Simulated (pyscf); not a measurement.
CH₄ + H₃C–SiH₂–Cl → H₃C–SiH₂–CH₃ + HCl (four-centre exchange; singlet surface; C–H, Cl–Si broken, C–Si, Cl–H formed). PySCF, gas phase, ωB97X-D3(BJ)/def2-SVP geometries. Energies in kJ/mol from the separated reactants.

| level | barrier | reaction energy |
|---|---|---|
| ωB97X-D3(BJ)/def2-TZVP | 266.2 | +113.9 |
| PBE/def2-TZVP | 243.6 | +108.1 |
| B3LYP-D3(BJ)/def2-TZVP | 263.5 | +112.2 |
| PBE0-D3(BJ)/def2-TZVP | [?] | [?] |
| M06-2X/def2-TZVP | 264.5 | +114.5 |
| HF/def2-TZVP | [?] | +120.1 |

Question: Fill in the missing entries.

Answer: 
- PBE0-D3(BJ)/def2-TZVP, barrier: 248.5
- PBE0-D3(BJ)/def2-TZVP, reaction energy: +108.9
- HF/def2-TZVP, barrier: 349.0

The functionals in the table span 22.6 kJ/mol in this barrier, from PBE to ωB97X-D3(BJ)/def2-TZVP. This is the saddle that the search found; another between the same sides may lie lower.
